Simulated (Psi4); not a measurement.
**TPSS/def2-SVP (sweep point 4) run of BNH2O (SMILES BN=O)**

Aim: the vertical electron affinity of BNH2O at TPSS/def2-SVP (sweep point 4), from 2 runs. 

The results are computed with Psi4 1.11.

4 further runs of the same task are left out: 4 set aside as unsound or not needed.

## (1) The molecule

BNH2O has 5 atoms, charge 0, and is taken as a singlet. As SMILES, `BN=O`. Geometry: relaxed at GFN2-xTB.

Bond lengths: B1–N2 1.295 Å, N2–O3 1.192 Å, B1–H4 1.165 Å, B1–H5 1.166 Å. Angles: B1–N2–O3 179.9°, N2–B1–H4 118.8°, N2–B1–H5 118.8°, H4–B1–H5 122.4°.

## (2) A single-point energy at TPSS/def2-SVP (sweep point 4)

The input, calc.py:

```python
import psi4

psi4.set_memory('1600 MB')
psi4.set_num_threads(1)
psi4.core.set_output_file('psi4.out', False)

m = psi4.geometry("""
B     -0.303260     0.384710    -0.206480
N      0.435210    -0.552070     0.296940
O      1.113730    -1.415380     0.760240
H     -1.158940     0.091910    -0.941520
H     -0.086740     1.490830     0.090820
symmetry c1
""")

psi4.set_options({
    'basis': 'def2-SVP',
    'puream': True,
    'scf_type': 'pk',
    'dft_radial_points': 99,
    'dft_spherical_points': 590,
    'd_convergence': 1e-05,
    'e_convergence': 1e-05,
})

e_tot, wfn = psi4.energy('tpss', return_wfn=True)
print(f'tpss energy: {e_tot:.10f} Eh')
```

Run with:

```console
$ python calc.py
```

psi4.out:

```text
=> Loading Basis Set <=

    Name: DEF2-SVP
    Role: ORBITAL
    Keyword: BASIS

         ---------------------------------------------------------
                                   SCF
                              RKS Reference
                        1 Threads,   1525 MiB Core
         ---------------------------------------------------------

  ==> Geometry <==

    Molecular point group: c1
    Full point group: C1

    Geometry (in Angstrom), charge = 0, multiplicity = 1:

       Center              X                  Y                   Z               Mass
    ------------   -----------------  -----------------  -----------------  -----------------
         B           -0.752187545389     0.955081112578    -0.513002225554    11.009305360000
         N           -0.013717545389     0.018301112578    -0.009582225554    14.003074004430
         O            0.664802454611    -0.845008887422     0.453717774446    15.994914619570
         H           -1.607867545389     0.662281112578    -1.248042225554     1.007825032230
         H           -0.535667545389     2.061201112578    -0.215702225554     1.007825032230

  Running in c1 symmetry.

  Rotational constants: A =      8.01794  B =      0.35052  C =      0.33584 [cm^-1]
  Rotational constants: A = 240371.76831  B =  10508.39335  C =  10068.23847 [MHz]
  Nuclear repulsion =   58.612788367927152

  Charge       = 0
  Multiplicity = 1
  Electrons    = 22
  Nalpha       = 11
  Nbeta        = 11

  ==> Algorithm <==

  SCF Algorithm Type is PK.
  DIIS enabled.
  MOM disabled.
  Fractional occupation disabled.
  Guess Type is SAD.
  Energy threshold   = 1.00e-05
  Density threshold  = 1.00e-05
  Integral threshold = 1.00e-12

  ==> Primary Basis <==

  Basis Set: DEF2-SVP
    Blend: DEF2-SVP
    Number of shells: 24
    Number of basis functions: 52
    Number of Cartesian functions: 55
    Spherical Harmonics?: true
    Max angular momentum: 2

  ==> DFT Potential <==

   => LibXC <=

    Version 7.1.2

   => Composite Functional: TPSS <=

    TPSS Meta-GGA XC Functional

    Deriv               =              1
    GGA                 =           TRUE
    Meta                =           TRUE

    Exchange Hybrid     =          FALSE
    MP2 Hybrid          =          FALSE

   => Exchange Functionals <=

    1.0000   XC_MGGA_X_TPSS

   => Correlation Functionals <=

    1.0000   XC_MGGA_C_TPSS

   => LibXC Density Thresholds  <==

    XC_MGGA_C_TPSS:  1.00E-15
    XC_MGGA_X_TPSS:  1.00E-15

   => Molecular Quadrature <=

    Radial Scheme          =       TREUTLER
    Pruning Scheme         =           NONE
    Nuclear Scheme         =       TREUTLER

    Blocking Scheme        =         OCTREE
    BS radius alpha        =              1
    Pruning alpha          =              1
    Radial Points          =             99
    Spherical Points       =            590
    Total Points           =         279907
    Total Blocks           =           2086
    Max Points             =            256
    Max Functions          =             52
    Weights Tolerance      =       1.00E-15

  ==> Integral Setup <==

  Using in-core PK algorithm.
   Calculation information:
      Number of atoms:                   5
      Number of AO shells:              24
      Number of primitives:             46
      Number of atomic orbitals:        55
      Number of basis functions:        52

      Integral cutoff                 1.00e-12
      Number of threads:                 1

  Performing in-core PK
  Using 1900262 doubles for integral storage.
  We computed 44301 shell quartets total.
  Whereas there are 45150 unique shell quartets.

  ==> DiskJK: Disk-Based J/K Matrices <==

    J tasked:                  Yes
    K tasked:                   No
    wK tasked:                  No
    Memory [MiB]:              223
    Schwarz Cutoff:          1E-12

  Cached 100.0% of DFT collocation blocks in 0.899 [GiB].

  Minimum eigenvalue in the overlap matrix is 5.0585647075E-03.
  Reciprocal condition number of the overlap matrix is 1.1460905099E-03.
    Using symmetric orthogonalization.

  ==> Pre-Iterations <==

  SCF Guess: Superposition of Atomic Densities via on-the-fly atomic UHF (no occupation information).

   -------------------------
    Irrep   Nso     Nmo
   -------------------------
     A         52      52
   -------------------------
    Total      52      52
   -------------------------

  ==> Iterations <==

                        Total Energy        Delta E     RMS |[F,P]|

   @RKS iter SAD:  -155.49415390960931   -1.55494e+02   0.00000e+00
   @RKS iter   1:  -155.68417663053742   -1.90023e-01   1.04227e-02 ADIIS/DIIS
   @RKS iter   2:  -155.28566251909061    3.98514e-01   1.94865e-02 ADIIS/DIIS
   @RKS iter   3:  -155.81379356544409   -5.28131e-01   5.79059e-03 ADIIS/DIIS
   @RKS iter   4:  -155.84945989905796   -3.56663e-02   2.61544e-03 ADIIS/DIIS
   @RKS iter   5:  -155.85791302930278   -8.45313e-03   1.51015e-03 ADIIS/DIIS
   @RKS iter   6:  -155.86077485671404   -2.86183e-03   8.73143e-05 DIIS
   @RKS iter   7:  -155.86078329352873   -8.43681e-06   2.62597e-05 DIIS
   @RKS iter   8:  -155.86078469840780   -1.40488e-06   1.97467e-06 DIIS
  Energy and wave function converged.

  ==> Post-Iterations <==

   Electrons on quadrature grid:
      Ntotal   =   21.9999999114 ; deviation = -8.862e-08

    Orbital Energies [Eh]
    ---------------------

    Doubly Occupied:

       1A    -18.999218     2A    -14.252446     3A     -6.598539
       4A     -1.117654     5A     -0.731622     6A     -0.511615
       7A     -0.468116     8A     -0.445769     9A     -0.408834
      10A     -0.338354    11A     -0.213065

    Virtual:

      12A     -0.154571    13A     -0.006365    14A      0.103289
      15A      0.140016    16A      0.172519    17A      0.211682
      18A      0.227987    19A      0.230075    20A      0.299935
      21A      0.588481    22A      0.644747    23A      0.652718
      24A      0.736225    25A      0.736439    26A      0.799377
      27A      0.859527    28A      0.891868    29A      0.920408
      30A      0.979820    31A      1.113819    32A      1.127675
      33A      1.298194    34A      1.331372    35A      1.361587
      36A      1.623324    37A      1.668645    38A      1.713864
      39A      1.763264    40A      1.960646    41A      2.095558
      42A      2.131973    43A      2.192363    44A      2.258508
      45A      2.532830    46A      2.569046    47A      2.708084
      48A      2.769347    49A      2.947909    50A      3.228481
      51A      3.341064    52A      3.752105

    Final Occupation by Irrep:
              A
    DOCC [    11 ]
    NA   [    11 ]
    NB   [    11 ]

  @RKS Final Energy:  -155.86078469840780

   => Energetics <=

    Nuclear Repulsion Energy =             58.6127883679271520
    One-Electron Energy =                -326.8945468202102802
    Two-Electron Energy =                 132.6717858040893816
    DFT Exchange-Correlation Energy =     -20.2508120502140301
    Empirical Dispersion Energy =           0.0000000000000000
    VV10 Nonlocal Energy =                  0.0000000000000000
    Total Energy =                       -155.8607846984077980

Computation Completed

Properties will be evaluated at   0.000000,   0.000000,   0.000000 [a0]

Properties computed using the SCF density matrix

 Multipole Moments:

 ------------------------------------------------------------------------------------
     Multipole            Electronic (a.u.)      Nuclear  (a.u.)        Total (a.u.)
 ------------------------------------------------------------------------------------

 L = 1.  Multiply by 2.5417464519 to convert [e a0] to [Debye]
 Dipole X            :          1.1930843           -1.2889368           -0.0958526
 Dipole Y            :         -1.5163342            1.6382498            0.1219156
 Dipole Z            :          0.8153703           -0.8807805           -0.0654102
 Magnitude           :                                                    0.1683141

 ------------------------------------------------------------------------------------

	total time  =         16 seconds =       0.27 minutes
```

Standard output:

```text
tpss energy: -155.8607846984 Eh
```

Wall time 17 s (1 thread of Intel Xeon Platinum 8259CL at 2.50GHz (Skylake/Cascade Lake), shared host); peak memory 1.2 GiB.

## (3) The doublet anion, same level

The input, calc.py:

```python
import psi4

psi4.set_memory(1600000000)
psi4.set_num_threads(1)
psi4.core.set_output_file('run.log', False)

geom = psi4.geometry("""
-1 2
B     -0.303260     0.384710    -0.206480
N      0.435210    -0.552070     0.296940
O      1.113730    -1.415380     0.760240
H     -1.158940     0.091910    -0.941520
H     -0.086740     1.490830     0.090820
units angstrom
symmetry c1
""")

psi4.set_options({
    'basis': 'def2-SVP',
    'reference': 'uks',
    'puream': True,
    'scf_type': 'pk',
    'dft_radial_points': 99,
    'dft_spherical_points': 590,
    'd_convergence': 1e-05,
    'e_convergence': 1e-05,
    'maxiter': 150,
})

energy_value, wavefunction = psi4.energy("tpss", return_wfn=True)
print('E =', round(energy_value, 9))
```

Run with:

```console
$ python calc.py
```

run.log:

```text
=> Loading Basis Set <=

    Name: DEF2-SVP
    Role: ORBITAL
    Keyword: BASIS

         ---------------------------------------------------------
                                   SCF
                              UKS Reference
                        1 Threads,   1525 MiB Core
         ---------------------------------------------------------

  ==> Geometry <==

    Molecular point group: c1
    Full point group: C1

    Geometry (in Angstrom), charge = -1, multiplicity = 2:

       Center              X                  Y                   Z               Mass
    ------------   -----------------  -----------------  -----------------  -----------------
         B           -0.752187545389     0.955081112578    -0.513002225554    11.009305360000
         N           -0.013717545389     0.018301112578    -0.009582225554    14.003074004430
         O            0.664802454611    -0.845008887422     0.453717774446    15.994914619570
         H           -1.607867545389     0.662281112578    -1.248042225554     1.007825032230
         H           -0.535667545389     2.061201112578    -0.215702225554     1.007825032230

  Running in c1 symmetry.

  Rotational constants: A =      8.01794  B =      0.35052  C =      0.33584 [cm^-1]
  Rotational constants: A = 240371.76831  B =  10508.39335  C =  10068.23847 [MHz]
  Nuclear repulsion =   58.612788367927152

  Charge       = -1
  Multiplicity = 2
  Electrons    = 23
  Nalpha       = 12
  Nbeta        = 11

  ==> Algorithm <==

  SCF Algorithm Type is PK.
  DIIS enabled.
  MOM disabled.
  Fractional occupation disabled.
  Guess Type is SAD.
  Energy threshold   = 1.00e-05
  Density threshold  = 1.00e-05
  Integral threshold = 1.00e-12

  ==> Primary Basis <==

  Basis Set: DEF2-SVP
    Blend: DEF2-SVP
    Number of shells: 24
    Number of basis functions: 52
    Number of Cartesian functions: 55
    Spherical Harmonics?: true
    Max angular momentum: 2

  ==> DFT Potential <==

   => LibXC <=

    Version 7.1.2

   => Composite Functional: TPSS <=

    TPSS Meta-GGA XC Functional

    Deriv               =              1
    GGA                 =           TRUE
    Meta                =           TRUE

    Exchange Hybrid     =          FALSE
    MP2 Hybrid          =          FALSE

   => Exchange Functionals <=

    1.0000   XC_MGGA_X_TPSS

   => Correlation Functionals <=

    1.0000   XC_MGGA_C_TPSS

   => LibXC Density Thresholds  <==

    XC_MGGA_C_TPSS:  1.00E-15
    XC_MGGA_X_TPSS:  1.00E-15

   => Molecular Quadrature <=

    Radial Scheme          =       TREUTLER
    Pruning Scheme         =           NONE
    Nuclear Scheme         =       TREUTLER

    Blocking Scheme        =         OCTREE
    BS radius alpha        =              1
    Pruning alpha          =              1
    Radial Points          =             99
    Spherical Points       =            590
    Total Points           =         279907
    Total Blocks           =           2086
    Max Points             =            256
    Max Functions          =             52
    Weights Tolerance      =       1.00E-15

  ==> Integral Setup <==

  Using in-core PK algorithm.
   Calculation information:
      Number of atoms:                   5
      Number of AO shells:              24
      Number of primitives:             46
      Number of atomic orbitals:        55
      Number of basis functions:        52

      Integral cutoff                 1.00e-12
      Number of threads:                 1

  Performing in-core PK
  Using 1900262 doubles for integral storage.
  We computed 44301 shell quartets total.
  Whereas there are 45150 unique shell quartets.

  ==> DiskJK: Disk-Based J/K Matrices <==

    J tasked:                  Yes
    K tasked:                   No
    wK tasked:                  No
    Memory [MiB]:              223
    Schwarz Cutoff:          1E-12

  Cached 100.0% of DFT collocation blocks in 0.899 [GiB].

  Minimum eigenvalue in the overlap matrix is 5.0585647075E-03.
  Reciprocal condition number of the overlap matrix is 1.1460905099E-03.
    Using symmetric orthogonalization.

  ==> Pre-Iterations <==

  SCF Guess: Superposition of Atomic Densities via on-the-fly atomic UHF (no occupation information).

   -------------------------
    Irrep   Nso     Nmo
   -------------------------
     A         52      52
   -------------------------
    Total      52      52
   -------------------------

  ==> Iterations <==

                        Total Energy        Delta E     RMS |[F,P]|

   @UKS iter SAD:  -155.49415390960931   -1.55494e+02   0.00000e+00
   @UKS iter   1:  -155.60594358420798   -1.11790e-01   1.27210e-02 ADIIS/DIIS
   @UKS iter   2:  -155.32922413668470    2.76719e-01   1.88445e-02 ADIIS/DIIS
   @UKS iter   3:  -155.82636054803663   -4.97136e-01   6.15368e-03 ADIIS/DIIS
   @UKS iter   4:  -155.87269915681699   -4.63386e-02   1.89103e-03 ADIIS/DIIS
   @UKS iter   5:  -155.87405325771357   -1.35410e-03   1.76499e-03 ADIIS/DIIS
   @UKS iter   6:  -155.87806023226577   -4.00697e-03   1.80157e-04 ADIIS/DIIS
   @UKS iter   7:  -155.87812290792559   -6.26757e-05   3.02100e-05 DIIS
   @UKS iter   8:  -155.87812588767520   -2.97975e-06   6.96977e-06 DIIS
  Energy and wave function converged.

  ==> Post-Iterations <==

   Electrons on quadrature grid:
      Nalpha   =   11.9999999626 ; deviation = -3.742e-08
      Nbeta    =   10.9999999671 ; deviation = -3.288e-08
      Ntotal   =   22.9999999297 ; deviation = -7.031e-08

   @Spin Contamination Metric:   5.194143187E-03
   @S^2 Expected:                7.500000000E-01
   @S^2 Observed:                7.551941432E-01
   @S   Expected:                5.000000000E-01
   @S   Observed:                5.000000000E-01

    Orbital Energies [Eh]
    ---------------------

    Alpha Occupied:

       1A    -18.668496     2A    -13.909666     3A     -6.315140
       4A     -0.804687     5A     -0.429453     6A     -0.216707
       7A     -0.181249     8A     -0.149013     9A     -0.139399
      10A     -0.067890    11A      0.073500    12A      0.119713

    Alpha Virtual:

      13A      0.253272    14A      0.326910    15A      0.351074
      16A      0.406848    17A      0.427933    18A      0.458093
      19A      0.500827    20A      0.543859    21A      0.880679
      22A      0.896190    23A      0.903742    24A      0.994676
      25A      1.007707    26A      1.056140    27A      1.120936
      28A      1.166497    29A      1.188129    30A      1.232368
      31A      1.389762    32A      1.401014    33A      1.566904
      34A      1.594476    35A      1.636597    36A      1.906538
      37A      1.939713    38A      1.978543    39A      2.040344
      40A      2.254519    41A      2.385642    42A      2.429159
      43A      2.459947    44A      2.548991    45A      2.825945
      46A      2.865948    47A      2.986601    48A      3.046793
      49A      3.251252    50A      3.526603    51A      3.642343
      52A      4.051731

    Beta Occupied:

       1A    -18.657287     2A    -13.896539     3A     -6.316618
       4A     -0.786723     5A     -0.406825     6A     -0.203834
       7A     -0.138095     8A     -0.134436     9A     -0.131870
      10A     -0.047631    11A      0.079655

    Beta Virtual:

      12A      0.185765    13A      0.259331    14A      0.330274
      15A      0.354003    16A      0.410576    17A      0.441590
      18A      0.462292    19A      0.519307    20A      0.541348
      21A      0.890934    22A      0.904491    23A      0.921202
      24A      1.007755    25A      1.019930    26A      1.068847
      27A      1.159054    28A      1.170795    29A      1.197504
      30A      1.274643    31A      1.401173    32A      1.404995
      33A      1.579334    34A      1.609065    35A      1.646825
      36A      1.928873    37A      1.954699    38A      1.990785
      39A      2.063212    40A      2.299006    41A      2.419673
      42A      2.438333    43A      2.471023    44A      2.567695
      45A      2.856296    46A      2.902378    47A      2.999113
      48A      3.063185    49A      3.274159    50A      3.541432
      51A      3.682012    52A      4.071710

    Final Occupation by Irrep:
              A
    DOCC [    11 ]
    SOCC [     1 ]
    NA   [    12 ]
    NB   [    11 ]

  @UKS Final Energy:  -155.87812588767520

   => Energetics <=

    Nuclear Repulsion Energy =             58.6127883679271520
    One-Electron Energy =                -333.5259374360732068
    Two-Electron Energy =                 139.6520153588173230
    DFT Exchange-Correlation Energy =     -20.6169921783465000
    Empirical Dispersion Energy =           0.0000000000000000
    VV10 Nonlocal Energy =                  0.0000000000000000
    Total Energy =                       -155.8781258876751963

  UHF NO Occupations:
  HONO-2 :   10  A 1.9994417
  HONO-1 :   11  A 1.9986855
  HONO-0 :   12  A 1.0000000
  LUNO+0 :   13  A 0.0013145
  LUNO+1 :   14  A 0.0005583
  LUNO+2 :   15  A 0.0003265
  LUNO+3 :   16  A 0.0001775

Computation Completed

Properties will be evaluated at   0.000000,   0.000000,   0.000000 [a0]

Properties computed using the SCF density matrix

 Multipole Moments:

 ------------------------------------------------------------------------------------
     Multipole            Electronic (a.u.)      Nuclear  (a.u.)        Total (a.u.)
 ------------------------------------------------------------------------------------

 L = 1.  Multiply by 2.5417464519 to convert [e a0] to [Debye]
 Dipole X            :          1.8495665           -1.2889368            0.5606297
 Dipole Y            :         -2.3504205            1.6382498           -0.7121707
 Dipole Z            :          1.2630661           -0.8807805            0.3822856
 Magnitude           :                                                    0.9836844

 ------------------------------------------------------------------------------------

	total time  =         24 seconds =       0.40 minutes
```

The script printed:

```text
E = -155.878125888
```

It took 26 s on 1 thread of Intel Xeon Platinum 8259CL at 2.50GHz (Skylake/Cascade Lake), shared host; peak memory 1.2 GiB.

## (4) Outcome

At TPSS/def2-SVP (sweep point 4):

| quantity | value |
| --- | --- |
| singlet BNH2O: total energy | -155.86078 Eh |
| singlet BNH2O: dipole moment | 0.43 D |
| singlet BNH2O: HOMO energy | -5.80 eV |
| singlet BNH2O: LUMO energy | -4.21 eV |
| singlet BNH2O: HOMO–LUMO gap | 1.59 eV |
| doublet anion: total energy | -155.87813 Eh |
| doublet anion: HOMO energy (highest over α and β) | 3.26 eV |
| doublet anion: LUMO energy (lowest over α and β) | 5.05 eV |
| doublet anion: ⟨S²⟩ | 0.755 |
| vertical electron affinity (to the doublet anion) | 0.472 eV |

In words: At fixed nuclei the extra electron is bound by 0.47 eV (10.9 kcal/mol). The basis has no diffuse functions, so the error can be as large as this value. The HOMO (doublet anion) lies at positive energy, 3.26 eV, as semi-local functionals often give for anions; only total energies tell whether the electron is bound.
